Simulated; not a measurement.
System: wurtzite ZnSe (metastable phase). Method: r²SCAN (PAW).

Settings: plane-wave cutoff 560 eV, 12×12×6 k mesh (along the axes of the cell as run), Fermi–Dirac smearing 0.01 eV, scalar-relativistic PAW data made under PBE.

Shape and atoms are relaxed at each volume.

Pressure at four volumes; x = ln(V/22.756 Å³). One pressure is withheld.

```csv
V (Å³/atom),x,P (GPa)
21.846,-0.0408,2.90
22.756,0.0000,0.00
23.211,0.0198,-1.23
23.667,0.0393,?
```

Problem. Pass a parabola P(x) through the three rows shown, estimate the bulk modulus and its pressure derivative near zero pressure, and predict the withheld pressure.

Solution. Slopes between the rows: (0.00 − (2.90))/(0.0000 − (-0.0408)) = -71.08 and (-1.23 − (0.00))/(0.0198 − (0.0000)) = -62.12 GPa. Their difference over the span 0.0606 is c = 8.96/0.0606 = 147.9 GPa, so P(x) = 2.90 + (-71.08)(x − (-0.0408)) + 147.9 (x − (-0.0408))(x − (0.0000)). At the middle row B = −dP/dx = −[-71.08 + 147.9 × 0.0408] = 65.0 GPa, and B′ = dB/dP = 2c/B = 4.6. At x = 0.0393 the parabola gives -2.33 GPa; the run gives -2.34 GPa. The Birch–Murnaghan fit to the energies at all volumes has B0 = 64.9 GPa and B′ = 4.4.
